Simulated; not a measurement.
In the unnamed program at the PBE level (PAW), CdCO₃ in the trigonal phase (R-3c; Cd on 6b, C on 6a, O on 18e) relaxes to a = 4.998 Å, c = 16.638 Å. Cd has 6 nearest neighbours from 2.34 Å (octahedral); C has 3 nearest neighbours from 1.30 Å (trigonal planar). Its formation energy from the elements is -1.34 eV/atom, with no fitted shifts.

It is gapped at this level: 2.64 eV (indirect). The valence maximum lies at F and the conduction minimum at Γ. The electron mass is 0.43, 0.43, 1.6 mₑ (principal values). The hole mass is 0.81, 4.0, 5.2 mₑ (principal values).

An equation-of-state fit gives a bulk modulus of 83.7 GPa.

Measured, for comparison: ΔH_f (eV/atom) -1.56 [room temperature; 298 K; as given in CRC Handbook of Chemistry and Physics, Standard Thermodynamic Properties of Chemical Substances] against -1.34. The calculation is for a static lattice.

The workflow started from an entry of the Crystallography Open Database (COD). Whether it is the stable phase at ambient conditions was not checked. Symmetry was held in the PBE relaxation; whether a distortion lowers the energy is not shown. The references are the lowest solids computed at this level, not always the standard phases (solids in place of the gases). Scalar-relativistic: spin–orbit coupling is off unless named, which matters more the heavier the elements.

Potentials: the later of the program's two PAW sets.
